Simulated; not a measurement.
Input:

Input:
```yaml
crystal:
  periodic: [false, false, false]
  atoms:
    - {symbol: O, position_ang: [-0.00000000, -0.00000000, -1.68048500]}
    - {symbol: C, position_ang: [-0.00000000, -0.00000000, -0.52503293]}
    - {symbol: S, position_ang: [0.00000000, 0.00000000, 1.03712985]}
basis:
  gaussian:
    orbitals: def2-TZVP
hamiltonian:
  xc: {name: r2SCAN}
relax: {f_tol: 0.003, max_steps: 100}
```

Problem. Which total energy does the run end on?

Solution. -511.52127 Eh (r2SCAN/def2-TZVP). The basis has 99 functions.
